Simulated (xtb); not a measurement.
sulfur monoxide (OS), triplet, geometry from GFN2-xTB. Base run: GFN1-xTB (xtb).

The xtb input:
```
$ xtb mol.xyz --gfn 1 --chrg 0 --uhf 2 --json

# file mol.xyz
2

O     -0.00000000    -0.00000000    -0.97801093
S      0.00000000     0.00000000     0.48900547
```

Each row names what was changed in the base input (with any setting that the change needs).

```tsv
change	ΔE vs base (eV)	SCF cycles	dipole (D)
base	0.00	8	2.36
charge = 1; multiplicity = 2	18.44	13	-
charge = 0; multiplicity = 1	-0.07	8	2.36
charge = -1; multiplicity = 2	-5.93	8	-
charge = 1; multiplicity = 4	23.04	12	-
charge = 2; multiplicity = 3	54.54	21	-
charge = 0; multiplicity = 7	26.77	8	2.25
charge = 0; multiplicity = 5	10.17	8	0.21
```

All states are at the same geometry, so the differences are vertical. In GFN-xTB differences between charges lack an empirical shift and aren't ionisation energies, and spin states lack spin polarisation.
